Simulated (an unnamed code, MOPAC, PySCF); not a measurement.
Complex: C2H4 (SMILES C=C) (first 6 atoms) with C2H4 (SMILES C=C); geometry from B3LYP-D3(BJ)/def2-TZVP, rigid monomers moved along the line of their centres of mass till H5···H12 is 2.41 Å.
(charge 0, multiplicity 1):
```xyz
12

C      0.72256     0.10537     0.54329
C     -0.56149    -0.21802     0.49865
H      1.31211     0.21835    -0.35854
H      1.23772     0.27087     1.48170
H     -1.15373    -0.33156     1.39853
H     -1.07401    -0.38261    -0.44149
C     -0.23038     0.69028     3.99374
C      0.09232    -0.59366     4.04579
H     -0.33030     1.21648     3.05217
H     -0.40819     1.26873     4.89230
H      0.19145    -1.11723     4.98903
H      0.27058    -1.17480     3.14916
```

Monomers are frozen at their geometry in the pair; levels with a basis set take the counterpoise correction. Rows marked so take none.

Frozen-core correlation. Rows in 3-21G, 6-31G* carry no dispersion term and start afresh at each structure (6-31G* with six Cartesian d functions). The state that PM3 reach isn't checked.

Codes used: unnamed code; MOPAC for PM3 (differences of heats of formation); PySCF for 3-21G rows, 6-31G* rows, the dispersion terms.

| level | interaction energy (kcal/mol) |
|---|---|
| PM3 | -0.87 |
| HF/6-31G* | 1.94 |
| HF/aug-cc-pVDZ | 2.00 |
| B3LYP/3-21G (no counterpoise) | -0.36 |
| B3LYP/6-31G* | 1.13 |
| B3LYP-D3(BJ)/def2-TZVPPD | -1.18 |
| PBE0/def2-TZVPPD | 0.19 |
| wB97X-V/def2-TZVPPD | … |
| MP2/aug-cc-pVDZ | … |

### Question
What belongs in the gaps?

### Answer

- wB97X-V/def2-TZVPPD, interaction energy (kcal/mol): -1.07
- MP2/aug-cc-pVDZ, interaction energy (kcal/mol): -0.76
